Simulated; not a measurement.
Input:

Input:
```yaml
crystal:
  periodic: [false, false, false]
  atoms:
    - {symbol: C, position_ang: [0.70608287, 1.81779410, -0.00394322]}
    - {symbol: C, position_ang: [0.71974289, 0.29419207, -0.00149140]}
    - {symbol: C, position_ang: [-0.69131535, -0.28890921, -0.00334434]}
    - {symbol: C, position_ang: [-0.67739500, -1.81259285, -0.00513362]}
    - {symbol: H, position_ang: [1.72026224, 2.21087178, 0.00192246]}
    - {symbol: H, position_ang: [-1.69155011, -2.20568176, -0.00143811]}
    - {symbol: H, position_ang: [0.18624970, 2.19617963, 0.87384711]}
    - {symbol: H, position_ang: [0.19760069, 2.19338256, -0.88952844]}
    - {symbol: H, position_ang: [-0.15961810, -2.19019258, 0.87415053]}
    - {symbol: H, position_ang: [-0.16675888, -2.18854761, -0.88920100]}
    - {symbol: H, position_ang: [1.25856194, -0.06519258, -0.88134328]}
    - {symbol: H, position_ang: [1.25463172, -0.06258159, 0.88188047]}
    - {symbol: H, position_ang: [-1.22770203, 0.07014407, -0.88491468]}
    - {symbol: H, position_ang: [-1.22855430, 0.06810893, 0.87849276]}
basis:
  gaussian:
    orbitals: def2-TZVP
hamiltonian:
  xc: b3lyp
  dispersion: d3bj
relax: {f_tol: 0.002, max_steps: 150}
```

Predict the final energy.

-158.53506 Eh (B3LYP-D3(BJ)/def2-TZVP). The basis has 184 functions. The run takes about 60 core-seconds (a rough figure).
